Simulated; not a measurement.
A nudged elastic band was laid between two geometries of C2H8Si + H (12 atoms, charge 0, multiplicity 2).

Computed with UKS PBE-D4/6-31G*.

- movable images: 5
- climbing image: yes
- spring: 5.0 eV/Å²
- optimiser: quadratic models (default)
- start path: through a guess of the saddle point
- force threshold: 0.03 eV/Å
- iteration limit: 60
- end points: relaxed

First end point:

```xyz
12
Properties=species:S:1:pos:R:3
H 0.729 -1.046 1.078
Si -0.297 -0.485 0.129
C 0.460 -0.325 -1.600
C -0.915 1.184 0.779
H 2.738 -1.595 2.666
H -1.443 -1.461 0.086
H 1.319 0.368 -1.592
H 0.816 -1.301 -1.970
H -0.279 0.062 -2.322
H -0.088 1.912 0.845
H -1.355 1.080 1.785
H -1.686 1.607 0.114
```

Last end point:

```xyz
12
Properties=species:S:1:pos:R:3
H 1.887 -1.323 1.998
Si -0.511 -0.502 -0.001
C 0.387 -0.323 -1.666
C -0.982 1.182 0.744
H 2.490 -1.416 2.440
H -1.744 -1.360 -0.165
H 1.318 0.258 -1.554
H 0.650 -1.309 -2.083
H -0.254 0.198 -2.402
H -0.087 1.803 0.916
H -1.500 1.057 1.709
H -1.656 1.735 0.064
```

Q: What changes between the two ends?

A: Bonds broken: H1–Si2. Bonds formed: H1–H5. C2H8Si + H becomes C2H7Si + H2.

Q: Give the energies along the band, and the barrier.

A: It converged. The highest image is number 2 of 0 to 6, 0.9 kcal/mol above the first end and 14.1 kcal/mol above the last; the last end lies 13.2 kcal/mol below the first. A vibrational analysis at the climbing image gives one clearly imaginary mode, 433i cm⁻¹: a first-order saddle point.

| image | path coordinate (Å) | energy (kcal/mol) | H1–Si2 (Å) | H1–H5 (Å) |
| --- | --- | --- | --- | --- |
| 0 | 0.00 | 0.0 | 1.51 | 2.62 |
| 1 | 0.52 | 0.2 | 1.51 | 2.07 |
| 2 | 1.05 | 0.9 | 1.55 | 1.48 |
| 3 | 1.55 | -8.0 | 2.06 | 0.83 |
| 4 | 2.06 | -11.7 | 2.50 | 0.77 |
| 5 | 2.56 | -12.9 | 2.89 | 0.76 |
| 6 | 3.07 | -13.2 | 3.23 | 0.75 |

Q: What is the geometry of the highest image?

A: 
```xyz
12
Properties=species:S:1:pos:R:3
H 0.892 -0.999 1.153
Si -0.209 -0.492 0.190
C 0.515 -0.348 -1.554
C -0.866 1.166 0.826
H 1.992 -1.397 2.066
H -1.311 -1.519 0.203
H 1.349 0.374 -1.578
H 0.898 -1.320 -1.908
H -0.251 -0.004 -2.270
H -0.064 1.924 0.853
H -1.274 1.067 1.846
H -1.670 1.546 0.173
```

Q: What are the harmonic wavenumbers there?

A: 433i, 132, 138, 146, 166, 196, 480, 588, 633, 647, 709, 857, 874, 879, 916, 928, 1270, 1278, 1440, 1443, 1449, 1454, 1645, 2150, 2989, 2989, 3070, 3071, 3079, 3079 cm⁻¹.

The run took 65 s on 2 threads of Intel(R) Xeon(R) Platinum 8259CL CPU @ 2.50GHz (Skylake/Cascade Lake), with other jobs on the host, peak memory 0.15 GiB.
